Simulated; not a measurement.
## hcp Co

These are PBE (plane waves, PAW) values and carry that method's errors.

Numerical settings: plane-wave cutoff 500 eV, 14×14×1 k mesh (along the axes of the cell as run), Fermi–Dirac smearing 0.1 eV, scalar-relativistic PAW data made under PBE.

Cell: relaxed at this level.

```
Property                                Value
----------------------------------  ---------
surface energy of the (11-20) face  2.49 J/m²
work function of the (11-20) face     4.41 eV
```

The slab of 20 atoms is relaxed and unreconstructed.

Static lattice: no zero-point or thermal effects.
